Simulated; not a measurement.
Rock-salt YN: elastic constant C12 by level of theory

No measured value is used here.

```
level (code)           value (GPa)  cell (Å³/atom)
---------------------  -----------  --------------
LDA                  85.7           14.00
PBE                  82.0           14.76
PBEsol               82.7           14.32
r²SCAN               86.5           14.67
HSE06                90.4           14.54
LC-ωPBE              93.8           14.50
PBE0                 90.7           14.55
Hartree–Fock          101           15.27
```

LDA, PBEsol: the solid has no gap at this level, which affects its response. Each level is taken at its own relaxed cell. Cutoffs and k meshes differ between the levels. The program's density-functional and Hartree–Fock values are scalar-relativistic unless marked +SOC, with PAW data made under PBE.

The program is a code for electronic structure.
